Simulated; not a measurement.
1T (CdI2-type) PtS₂ was calculated with PBE-D4 (PAW).

Settings: plane-wave cutoff 520 eV, 12×12×8 k mesh (along the axes of the cell as run), Fermi–Dirac smearing 0.01 eV, scalar-relativistic PAW data made under PBE.

Cell (relaxed at this level):

PtS2 is modelled in the trigonal space group P-3m1 (No. 164), the CdI2 type structure, Pearson symbol hP3. Conventional cell: a = b = 3.5838 Å, c = 4.6874 Å, α = β = 90.00°, γ = 120.00°. Pt on 1a has 6 S at 2.396 Å (octahedral). S on 2d sees 3 Pt at 2.396 Å (trigonal pyramidal). (Neighbours: up to the widest gap in distance over summed covalent radii, below 1.35, at either atom; cation-cation and far metal-metal contacts left out.)

Question: What does this level give for the bulk modulus B0, band gap, smallest direct gap on the k points sampled and Γ–Γ gap?

Answer: 
bulk modulus B0: 37.1 GPa
band gap: 0.02 eV (under three smearing widths, so not firm)
smallest direct gap on the k points sampled: 0.69 eV
Γ–Γ gap: 1.17 eV

Note: the bulk modulus comes from volumes at which shape and atoms were relaxed.

Spin–orbit coupling is not included; it can close the smallest gap of 0.02 eV.

Static lattice: no zero-point or thermal effects.

Cost on a shared machine: roughly 2.4 core-minutes.
